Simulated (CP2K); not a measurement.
# AlSiNH4 (SMILES [NH]1[AlH][SiH2]1): GFN2-xTB

What is the vertical ionisation energy of AlSiNH4 at GFN2-xTB? 

The results are computed with CP2K 2026.2.

5 further runs of the same task are left out: 1 that didn't finish, 4 set aside as unsound or not needed.

### 1 The molecule

AlSiNH4: 7 atoms, total charge 0, spin state singlet. As SMILES, `[NH]1[AlH][SiH2]1`. The shape comes from GFN2-xTB, which is rough for such elements, and wasn't checked as a minimum.

Bond lengths: N1–Al2 1.800 Å, N1–Si3 1.832 Å, Al2–Si3 2.362 Å, N1–H4 1.016 Å, Al2–H5 1.589 Å, Si3–H6 1.479 Å, Si3–H7 1.481 Å. Some angles: N1–Al2–Si3 50.0°, Al2–N1–Si3 81.1°, N1–Si3–Al2 48.8°, N1–Al2–H5 152.7°, Si3–Al2–H5 157.3°, Al2–N1–H4 157.0°, Si3–N1–H4 121.8°, N1–Si3–H6 113.5°, N1–Si3–H7 113.4°, Al2–Si3–H6 128.3°.

### 2 The energy at GFN2-xTB

The input, job.inp:

```
&GLOBAL
 PROJECT_NAME job
 RUN_TYPE ENERGY
 PRINT_LEVEL MEDIUM
&END GLOBAL

&FORCE_EVAL
 METHOD Quickstep
 &DFT
  &QS
   METHOD XTB
   EPS_DEFAULT 1.0E-10
   &XTB
    GFN_TYPE TBLITE
    &TBLITE
     METHOD GFN2
    &END TBLITE
    CHECK_ATOMIC_CHARGES F
   &END XTB
  &END QS
  &POISSON
   PERIODIC NONE
   POISSON_SOLVER ANALYTIC
  &END POISSON
  &SCF
   SCF_GUESS ATOMIC
   EPS_SCF 1.0E-06
   MAX_SCF 150
   ADDED_MOS 4
   &DIAGONALIZATION
    ALGORITHM STANDARD
   &END DIAGONALIZATION
   &MIXING
    METHOD DIRECT_P_MIXING
    ALPHA 0.4
   &END MIXING
   &SMEAR ON
    METHOD FERMI_DIRAC
    ELECTRONIC_TEMPERATURE [K] 300
   &END SMEAR
  &END SCF
  # extra output
  &PRINT
   &MOMENTS
    PERIODIC F
    REFERENCE COM
    MAX_MOMENT 1
   &END MOMENTS
   &MO ON
    ENERGIES T
    OCCUPATION_NUMBERS T
    NDIGITS 6
    &EACH
     QS_SCF 0
    &END EACH
    ADD_LAST NUMERIC
   &END MO
   &HIRSHFELD OFF
   &END HIRSHFELD
  &END PRINT
 &END DFT
 # structure
 &SUBSYS
  &CELL
   ABC 18.1 20.9 19.1
   PERIODIC NONE
  &END CELL
  &COORD
   N      8.756740    10.923320     8.727685
   Al     9.580110     9.514170     9.485845
   Si     9.172400    11.675790    10.345815
   H      8.264160    11.442290     8.006085
   H     10.109710     8.015620     9.476615
   H      7.990290    12.157180    11.093915
   H     10.020690    12.884380    10.231655
  &END COORD
 &END SUBSYS
&END FORCE_EVAL
```

Started as:

```
$ OMP_NUM_THREADS=1 cp2k.psmp job.inp > job.out
```

The program printed:

```text
CP2K| version string:                                       CP2K version 2026.2
[...]
 GLOBAL| Method name                                                        CP2K
[...]
 GLOBAL| Run type                                                         ENERGY
[...]
                             - Atoms:                                          7
[...]
                             - Spherical basis functions:                     26
[...]
 Number of electrons:                                                         16
[...]
  *** SCF run converged in    20 steps ***
[...]
  Fermi energy:                                                -0.28324663153935
[...]
 TB_DIPOLE| Moment [Debye]          0.62155606       0.13183856       1.58816493
 TB_DIPOLE| Derivative [a.u.]       0.00000000       0.00000000       0.00000000
[...]
 ENERGY| Total FORCE_EVAL ( QS ) energy [hartree]             -7.725154979811246
[...]
```

It took 0.22 s on 1 thread of Arm Neoverse V2, shared host.

### 3 The doublet cation

The input, molecule.inp:

```
&GLOBAL
  PROJECT_NAME molecule
  RUN_TYPE ENERGY
  PRINT_LEVEL MEDIUM
&END GLOBAL
&FORCE_EVAL
  METHOD QUICKSTEP
  &DFT
    CHARGE 1
    MULTIPLICITY 2
    SPIN_POLARIZED T
    &QS
      METHOD XTB
      EPS_DEFAULT 1.0E-10
      &XTB
        GFN_TYPE TBLITE
        &TBLITE
          METHOD GFN2
        &END TBLITE
        CHECK_ATOMIC_CHARGES F
      &END XTB
    &END QS
    ! isolated system
    &POISSON
      PERIODIC NONE
      POISSON_SOLVER ANALYTIC
    &END POISSON
    ! SCF settings
    &SCF
      SCF_GUESS ATOMIC
      EPS_SCF 1.0E-06
      MAX_SCF 150
      ADDED_MOS 2
      &DIAGONALIZATION
        ALGORITHM STANDARD
      &END DIAGONALIZATION
      &MIXING
        METHOD DIRECT_P_MIXING
        ALPHA 0.4
      &END MIXING
      &SMEAR ON
        METHOD FERMI_DIRAC
        ELECTRONIC_TEMPERATURE [K] 300
      &END SMEAR
    &END SCF
    &PRINT
      &MOMENTS
        PERIODIC F
        REFERENCE COM
        MAX_MOMENT 1
      &END MOMENTS
      &MO ON
        ENERGIES T
        OCCUPATION_NUMBERS T
        NDIGITS 6
        &EACH
          QS_SCF 0
        &END EACH
        ADD_LAST NUMERIC
      &END MO
      &HIRSHFELD OFF
      &END HIRSHFELD
    &END PRINT
  &END DFT
  &SUBSYS
    &CELL
      ABC 18.1 20.9 19.1
      PERIODIC NONE
    &END CELL
    &COORD
      N      8.756740    10.923320     8.727685
      Al     9.580110     9.514170     9.485845
      Si     9.172400    11.675790    10.345815
      H      8.264160    11.442290     8.006085
      H     10.109710     8.015620     9.476615
      H      7.990290    12.157180    11.093915
      H     10.020690    12.884380    10.231655
    &END COORD
  &END SUBSYS
&END FORCE_EVAL
```

Started as:

```
$ OMP_NUM_THREADS=1 cp2k.psmp -i molecule.inp -o molecule.out
```

The program printed:

```text
CP2K| version string:                                       CP2K version 2026.2
[...]
 GLOBAL| Method name                                                        CP2K
[...]
 GLOBAL| Run type                                                         ENERGY
[...]
                             - Atoms:                                          7
[...]
                             - Spherical basis functions:                     26
[...]
 Number of electrons:                                                          8
[...]
  *** SCF run converged in    22 steps ***
[...]
  Fermi energy:                                                -0.54946085339463
[...]
 TB_DIPOLE| Moment [Debye]          0.39512069       0.70691439       1.53685074
 TB_DIPOLE| Derivative [a.u.]       0.00000000       0.00000000       0.00000000
[...]
 ENERGY| Total FORCE_EVAL ( QS ) energy [hartree]             -7.290883427420767
[...]
```

Wall time 0.24 s (1 thread of Arm Neoverse V2, shared host).

### 4 Results

At GFN2-xTB:

| quantity | value |
| --- | --- |
| singlet AlSiNH4: total energy | -7.72515 Eh |
| singlet AlSiNH4: dipole moment (from atomic charges alone) | 1.71 D |
| singlet AlSiNH4: HOMO energy | -8.82 eV |
| singlet AlSiNH4: LUMO energy | -6.81 eV |
| singlet AlSiNH4: HOMO–LUMO gap | 2.01 eV |
| doublet cation: total energy | -7.29088 Eh |
| doublet cation: HOMO energy (highest over α and β) | -15.07 eV |
| doublet cation: LUMO energy (lowest over α and β) | -14.83 eV |
| vertical ionisation energy (to the doublet cation) | 11.817 eV |

What this shows: Removing an electron at fixed nuclei costs 11.82 eV (1140 kJ/mol). xTB total energies overstate such differences by several eV unless an empirical shift is taken off; none is applied here. The dipole (singlet AlSiNH4) comes from point charges on the atoms alone, without atomic dipoles, so it is partial.
